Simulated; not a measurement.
The input, for the program:

```yaml
crystal:
  periodic: [false, false, false]
  atoms:
    - {symbol: Li, position_ang: [0.000000, 0.000000, 4.300421]}
    - {symbol: Mg, position_ang: [0.000000, 0.000000, -0.612593]}
    - {symbol: H, position_ang: [0.000000, 0.000000, -3.687828]}
basis:
  gaussian: {orbitals: aug-cc-pVDZ}
correlation: {method: sc_nevpt2, electrons: outside_noble_gas, active_space: {window: {electrons: 2, orbitals: 2}, states: [{multiplicity: 1, weights: [1, 1]}], root: 5}}
accuracy: high
scf: {lower_state_search: light}
```

```sh
$ dft run in.yaml --threads 1 --pin off --events-out ev --progress --plain --max-ram 2393MiB
```

What does the program do with this input?

Refused. The input was made wrong on purpose (root beyond the states), so the run isn't a sound calculation of what was asked.
```
Error: the active space averages no state 5, counted from zero
```

The run behind this (3 atoms in its input) lasted 0.03 s of wall time on one thread of Intel Xeon at 2.6 GHz. The host was shared, so the time is rough. The program was a development build.
